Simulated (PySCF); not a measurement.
## Two-photon absorption: `C1=C(C)OC=C1`, C5H6O

Cartesian coordinates in Å; atom numbers follow the order of the lines, from 1:
```xyz
12

C     1.900    0.146    0.157
C     0.420    0.065    0.027
C    -0.445   -0.981    0.154
C    -1.742   -0.457   -0.081
C    -1.567    0.865   -0.334
O    -0.263    1.191   -0.272
H     2.175    0.847    0.944
H     2.344    0.497   -0.774
H     2.301   -0.834    0.396
H    -0.195   -1.996    0.385
H    -2.668   -0.995   -0.062
H    -2.258    1.651   -0.564
```

Computed with TDDFT PBE0/aug-cc-pVDZ excited states, vertical, gas phase in PySCF. Geometry: GFN2-xTB.

States above about 6.3 eV lie in this functional's continuum (it starts at minus the energy of the highest occupied orbital, well below the true ionisation energy for most functionals) and depend on the basis.

Q: How strongly do the lowest singlets absorb one photon, and two photons of half the energy?

A: δ for parallel linear polarisation; σ at the peak of a Lorentzian of half width 0.1 eV, single beam; Ω is circular over linear.
```csv
state,E (eV),f,photon λ (nm),δ (au),σ (GM),Ω,main
S1,5.32,0.002,466,48.3,0.50,1.50,HOMO→LUMO 0.96
S2,5.73,0.007,432,136,1.63,1.50,HOMO→LUMO+2 0.96
S3,5.97,0.009,415,17,0.22,1.50,HOMO→LUMO+3 0.97
S4,5.99,0.220,414,41.2,0.54,1.26,HOMO→LUMO+1 0.97
S5,6.27,0.025,395,310,4.47,0.28,HOMO→LUMO+4 0.94
```

Among these, the strongest one-photon state is S4, the strongest two-photon state S5, with a dipole change of 7.6 D (relaxed, norm of the difference vector).

Cost: the PySCF run behind this (12 atoms in its input) took 24 s of wall time on one thread of Arm Neoverse V2. The host was shared, so the time is rough.
